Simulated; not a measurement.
Born–Oppenheimer molecular dynamics of CH10Si2 (13 atoms, charge 0, multiplicity 1). It starts at the highest image of a converged band. Of that band: Neighbouring images differ by up to 2.8 eV, so the band resolves the path poorly. A vibrational analysis at the climbing image gives one clearly imaginary mode, 1482i cm⁻¹: a first-order saddle point.

Computed with RKS PBE0-D4/6-31G* in the program.

```json
{
 "ensemble": "NVE (velocity Verlet)",
 "time step": "0.5 fs",
 "steps asked": "143",
 "starting velocities drawn for": "100 K",
 "seed": "11185"
}
```

Frames 5 fs apart, positions in Å, forces in eV/Å.

Velocities at 10 fs (Å/ps):

```
Si -2.12 -0.23 -0.75
C 2.08 2.18 2.44
H 15.24 -11.66 10.91
H 7.99 3.31 4.78
H 1.45 3.89 7.26
H -6.17 -6.58 3.03
H 8.71 -3.88 0.29
H -3.34 -1.05 -4.66
Si -0.64 0.54 -1.64
H 1.79 4.42 2.73
H 3.56 -5.49 -7.47
H -3.68 -7.97 6.82
H 26.53 -9.41 13.75
```

```xyz
13
Properties=species:S:1:pos:R:3:forces:R:3 time_fs=10 energy_less_start_eV=0.011 T=93
Si -0.236 -0.050 0.147 -0.66 -0.39 -0.49
C 0.352 0.116 2.295 -0.84 0.43 0.09
H -0.300 0.186 3.178 0.34 -0.07 0.31
H 0.944 -0.798 2.295 -0.11 -0.05 0.01
H 0.949 1.023 2.197 0.14 -0.02 0.09
H 1.258 -0.230 0.028 0.07 -0.02 0.07
H -0.443 1.149 -0.683 -0.02 0.23 -0.37
H -0.781 -1.389 -0.249 0.20 0.13 -0.09
Si -2.787 0.428 0.866 0.74 -0.05 -0.12
H -3.301 0.205 -0.508 -0.19 -0.22 -0.21
H -3.511 -0.454 1.832 -0.15 -0.01 0.00
H -3.151 1.841 1.129 -0.12 0.29 0.25
H -0.764 0.234 1.666 0.61 -0.26 0.47
13
Properties=species:S:1:pos:R:3:forces:R:3 time_fs=15 energy_less_start_eV=-0.274 T=292
Si -0.251 -0.053 0.140 -1.82 0.18 -1.97
C 0.358 0.130 2.314 1.92 -0.06 3.26
H -0.188 0.131 3.276 0.35 0.19 0.22
H 0.962 -0.777 2.306 -0.12 -0.01 -0.26
H 0.963 1.036 2.238 -0.08 -0.06 -0.10
H 1.238 -0.262 0.066 -0.05 0.10 0.41
H -0.398 1.155 -0.733 0.10 -0.17 -0.33
H -0.770 -1.383 -0.291 0.20 -0.08 -0.33
Si -2.786 0.431 0.857 0.90 -0.01 -0.44
H -3.319 0.203 -0.524 -0.12 -0.08 0.01
H -3.511 -0.485 1.798 -0.02 0.01 0.01
H -3.184 1.839 1.192 0.02 -0.03 0.11
H -0.562 0.162 1.788 -1.28 0.00 -0.58
13
Properties=species:S:1:pos:R:3:forces:R:3 time_fs=20 energy_less_start_eV=-0.787 T=653
Si -0.281 -0.054 0.116 -1.68 0.48 -2.36
C 0.393 0.142 2.391 -0.45 -0.66 2.11
H -0.003 0.117 3.421 0.07 0.21 0.05
H 0.970 -0.767 2.267 0.28 -0.03 -0.04
H 0.971 1.048 2.253 0.06 0.16 -0.30
H 1.206 -0.271 0.189 -0.21 0.19 0.26
H -0.336 1.125 -0.854 -0.01 -0.51 0.04
H -0.715 -1.388 -0.405 0.04 0.01 -0.26
Si -2.779 0.433 0.844 0.41 -0.02 -0.72
H -3.364 0.182 -0.536 0.06 0.14 0.34
H -3.513 -0.513 1.764 0.27 0.06 -0.03
H -3.209 1.830 1.280 0.28 -0.39 -0.13
H -0.585 0.087 1.829 0.87 0.34 1.04
13
Properties=species:S:1:pos:R:3:forces:R:3 time_fs=25 energy_less_start_eV=-1.588 T=1216
Si -0.326 -0.053 0.073 -1.76 -0.28 -2.03
C 0.434 0.144 2.514 0.86 -0.07 1.53
H 0.212 0.151 3.589 0.20 0.07 0.10
H 1.018 -0.744 2.229 -0.10 0.35 0.57
H 0.972 1.065 2.215 -0.31 -0.46 0.21
H 1.124 -0.235 0.372 -0.28 0.19 -0.03
H -0.274 0.994 -0.982 -0.08 0.09 -0.28
H -0.646 -1.385 -0.576 -0.01 0.28 0.04
Si -2.766 0.434 0.826 1.08 -0.66 -0.52
H -3.402 0.191 -0.489 -0.12 0.15 -0.27
H -3.455 -0.533 1.728 0.30 -0.17 0.17
H -3.175 1.754 1.345 0.20 0.38 0.01
H -0.533 0.080 2.024 0.00 0.13 0.50
13
Properties=species:S:1:pos:R:3:forces:R:3 time_fs=30 energy_less_start_eV=-2.342 T=1746
Si -0.385 -0.052 0.012 -1.53 0.12 -1.86
C 0.493 0.145 2.673 -0.64 0.47 1.27
H 0.470 0.203 3.769 0.23 0.05 -0.11
H 1.067 -0.682 2.304 0.15 -0.73 0.35
H 0.927 1.023 2.214 0.19 0.55 0.31
H 0.980 -0.158 0.549 -0.13 0.09 -0.24
H -0.231 0.873 -1.160 -0.10 0.21 0.13
H -0.583 -1.332 -0.740 -0.14 -0.17 0.22
Si -2.745 0.430 0.803 1.07 -0.55 -0.42
H -3.463 0.236 -0.486 -0.05 0.17 -0.07
H -3.326 -0.586 1.726 0.25 -0.09 0.07
H -3.089 1.746 1.407 0.24 0.14 -0.10
H -0.549 0.095 2.316 0.46 -0.26 0.45
13
Properties=species:S:1:pos:R:3:forces:R:3 time_fs=35 energy_less_start_eV=-2.897 T=2137
Si -0.457 -0.051 -0.065 -0.98 0.40 -1.81
C 0.553 0.154 2.858 -0.03 0.15 0.22
H 0.772 0.269 3.930 -0.27 0.04 -0.16
H 1.118 -0.724 2.478 -0.50 0.41 0.32
H 0.902 1.048 2.303 -0.07 -0.35 0.54
H 0.804 -0.058 0.675 0.00 -0.02 -0.20
H -0.215 0.800 -1.306 -0.17 0.22 0.58
H -0.551 -1.314 -0.851 -0.17 -0.41 0.39
Si -2.715 0.422 0.776 0.71 -0.18 -0.33
H -3.533 0.319 -0.495 0.13 0.07 0.43
H -3.140 -0.656 1.738 0.06 0.21 -0.19
H -2.948 1.764 1.443 0.19 -0.40 -0.27
H -0.551 0.056 2.660 1.10 -0.14 0.47
13
Properties=species:S:1:pos:R:3:forces:R:3 time_fs=40 energy_less_start_eV=-3.298 T=2418
Si -0.537 -0.047 -0.156 -0.24 -0.34 -0.84
C 0.620 0.168 3.053 0.39 -0.06 1.69
H 1.016 0.341 4.061 -0.24 -0.03 0.13
H 1.095 -0.727 2.703 0.45 -0.42 -0.54
H 0.871 1.041 2.483 -0.01 0.37 -0.54
H 0.622 0.035 0.751 -0.05 -0.11 -0.21
H -0.234 0.787 -1.340 -0.04 0.52 -0.06
H -0.557 -1.379 -0.870 -0.10 0.01 0.50
Si -2.679 0.412 0.747 0.88 -0.32 -0.24
H -3.586 0.417 -0.422 -0.29 -0.11 0.00
H -2.943 -0.686 1.715 -0.27 0.02 0.00
H -2.764 1.715 1.429 0.00 0.24 0.16
H -0.441 -0.029 3.113 -0.46 0.23 -0.05
13
Properties=species:S:1:pos:R:3:forces:R:3 time_fs=45 energy_less_start_eV=-3.423 T=2507
Si -0.620 -0.045 -0.256 0.63 -0.14 -0.47
C 0.697 0.179 3.276 -0.95 -0.54 0.34
H 1.210 0.407 4.217 -0.02 -0.09 -0.03
H 1.128 -0.755 2.845 -0.14 0.78 0.14
H 0.822 1.054 2.596 -0.31 -0.75 0.42
H 0.431 0.104 0.778 0.06 -0.10 -0.15
H -0.268 0.880 -1.371 -0.07 0.01 -0.05
H -0.588 -1.449 -0.783 -0.01 0.12 0.04
Si -2.635 0.400 0.715 -0.14 0.28 0.00
H -3.695 0.493 -0.333 -0.12 -0.16 0.20
H -2.806 -0.709 1.689 -0.36 -0.03 0.07
H -2.576 1.700 1.440 -0.06 -0.02 0.05
H -0.400 -0.057 3.530 1.48 0.65 -0.56
13
Properties=species:S:1:pos:R:3:forces:R:3 time_fs=50 energy_less_start_eV=-3.308 T=2426
Si -0.697 -0.044 -0.359 1.47 0.14 -0.41
C 0.767 0.184 3.506 1.23 0.54 0.14
H 1.396 0.457 4.364 0.11 0.05 -0.36
H 1.156 -0.675 2.993 0.21 -0.76 -0.02
H 0.720 0.964 2.763 0.09 0.68 -0.08
H 0.255 0.150 0.769 0.20 -0.03 -0.12
H -0.319 0.973 -1.413 -0.11 -0.55 0.05
H -0.621 -1.494 -0.686 0.08 0.06 -0.43
Si -2.594 0.390 0.684 -1.69 0.68 0.75
H -3.825 0.532 -0.198 0.36 -0.13 0.38
H -2.748 -0.732 1.673 -0.17 0.18 -0.11
H -2.405 1.680 1.461 -0.15 -0.37 -0.21
H -0.200 0.018 3.879 -1.62 -0.49 0.44
13
Properties=species:S:1:pos:R:3:forces:R:3 time_fs=55 energy_less_start_eV=-3.063 T=2255
Si -0.761 -0.044 -0.466 1.76 -0.76 0.24
C 0.848 0.196 3.738 -1.83 -0.19 -0.54
H 1.610 0.521 4.450 -0.15 0.09 -0.03
H 1.203 -0.693 3.169 -0.36 0.29 0.65
H 0.633 0.962 2.958 0.41 -0.15 0.62
H 0.123 0.187 0.726 0.23 -0.02 -0.25
H -0.388 0.961 -1.463 0.16 -0.03 -0.62
H -0.638 -1.518 -0.686 0.08 0.22 -0.58
Si -2.566 0.385 0.660 -2.14 0.26 1.17
H -3.891 0.546 0.010 -0.08 0.07 -0.19
H -2.732 -0.724 1.639 0.05 -0.09 0.07
H -2.264 1.597 1.445 -0.06 0.34 0.14
H -0.181 0.018 4.250 1.92 -0.04 -0.68
13
Properties=species:S:1:pos:R:3:forces:R:3 time_fs=60 energy_less_start_eV=-3.079 T=2265
Si -0.811 -0.048 -0.571 1.77 -0.34 -0.34
C 0.908 0.208 3.960 1.97 0.70 -0.76
H 1.779 0.593 4.522 -0.47 -0.25 0.02
H 1.198 -0.697 3.449 0.21 -0.35 -0.39
H 0.625 0.969 3.246 -0.15 0.19 -0.40
H 0.049 0.219 0.627 0.37 -0.04 -0.24
H -0.432 0.922 -1.633 -0.02 -0.21 -0.17
H -0.636 -1.500 -0.820 0.02 -0.01 -0.47
Si -2.556 0.383 0.645 -2.25 0.51 1.51
H -3.961 0.573 0.185 0.06 0.14 -0.31
H -2.704 -0.732 1.619 0.22 -0.15 0.08
H -2.143 1.571 1.449 -0.15 0.10 -0.04
H 0.094 -0.017 4.564 -1.58 -0.30 1.51
13
Properties=species:S:1:pos:R:3:forces:R:3 time_fs=65 energy_less_start_eV=-3.118 T=2293
Si -0.846 -0.056 -0.680 1.39 -0.07 -0.88
C 0.985 0.225 4.175 -1.43 -0.92 1.19
H 1.886 0.631 4.615 0.35 0.01 0.29
H 1.216 -0.735 3.676 -0.03 0.58 -0.11
H 0.590 0.990 3.484 -0.17 -0.56 0.23
H 0.062 0.243 0.470 0.41 -0.10 -0.23
H -0.481 0.838 -1.843 -0.24 -0.19 0.34
H -0.631 -1.478 -1.061 -0.13 -0.01 -0.07
Si -2.565 0.385 0.643 -1.69 0.45 1.49
H -4.012 0.629 0.288 0.40 0.01 -0.23
H -2.629 -0.768 1.613 0.15 0.14 -0.16
H -2.058 1.567 1.443 -0.28 -0.23 -0.24
H 0.234 -0.058 5.031 1.26 0.89 -1.62
```

Of the whole run (72 fs, mean temperature of the second half 2357 K): The conserved energy stayed within 0.16 meV per atom of its start (net change -0.066 meV per atom), so the integration is sound. The kinetic energy rose, since the run started high on the potential surface and went downhill. It ends in pieces (CH4 + H6Si2), so much of that is their flight and rotation, not heat. A run of 0.071 ps of so small a system gives no equilibrium averages. The orbitals stay closed-shell, which can raise the energy where a bond breaks towards radicals; this wasn't checked here.

The run took 7 min on 1 thread of Arm Neoverse V2, on a shared host, peak memory 0.14 GiB.
